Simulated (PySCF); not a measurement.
Match the calculated data to a structure.

All candidates are C5H10S.

* Polarisability: 79.1 au [CAM-B3LYP/def2-SVPD]
* UV, first state: lowest singlet excitation: 4.65 eV (267 nm, f = 0.000) [TDDFT CAM-B3LYP/def2-SVPD]
* Dipole: 2.21 D [CAM-B3LYP/def2-SVPD]
* Rotational structure: rotational constants A, B, C: 7.503, 1.613, 1.412 GHz [PBE0-D3(BJ)/def2-SVP]
* UV, strongest line: among the 6 lowest singlet transitions: S4 at 6.57 eV (189 nm, f = 0.046) [TDDFT CAM-B3LYP/def2-SVPD]

The electronic properties come from PySCF, for the isolated species, density fitting. Levels stand in brackets. One conformer (not necessarily the lowest) at the PBE0-D3(BJ)/def2-SVP geometry, without solvent, vibrations or thermal averaging.

Question: Which candidate is it?
A. `CCC1CSC1`
B. `C[C@@H]1CCCS1`
C. `CCSC1CC1`

Answer: A. It is `CCC1CSC1`. Numbering: `[CH3:1][CH2:2][CH:3]1[CH2:4][S:5][CH2:6]1`. Its formula, C5H10S, gives 1 degree of unsaturation: 1 ring and 0 π bonds in the structure found. The optimised geometry has point group C1 and is an asymmetric top.

The others, at the same levels:
- `CCSC1CC1` fails: its computed lowest singlet excitation is 5.63 eV (220 nm, f = 0.002) (against 4.65 eV), rotational constant A is 5.477 GHz (against 7.503 GHz) and smallest rotational constant is 1.560 GHz (against 1.412 GHz).
- `C[C@@H]1CCCS1` fails: its computed lowest singlet excitation is 5.17 eV (240 nm, f = 0.000) (against 4.65 eV), rotational constant A is 4.212 GHz (against 7.503 GHz) and smallest rotational constant is 1.851 GHz (against 1.412 GHz).

Each candidate is one conformer, not necessarily the lowest. Dipoles, sizes and rotational constants follow the conformer. The torsions of the flexible species, by atom-mapped SMILES:
- `[CH3:1][CH2:2][CH:3]1[CH2:4][S:5][CH2:6]1`: C1–C2–C3–C4 -177°
- `[CH3:1][CH2:2][S:3][CH:4]1[CH2:5][CH2:6]1`: C1–C2–S3–C4 68°, C2–S3–C4–C5 71°

The conformers of `C[C@@H]1CCCS1` aren't listed.

Wall times with 16 atoms in the input: TDDFT CAM-B3LYP/def2-SVPD (3 runs), 45 to 94 s each; PBE0-D3(BJ)/def2-SVP geometry optimisation (3 runs), 45 s to 2.2 min each. They ran on one thread of Intel Xeon 6975P-C (where recorded). This isn't a like-for-like benchmark. Some hosts were shared with other jobs, which can slow a run.
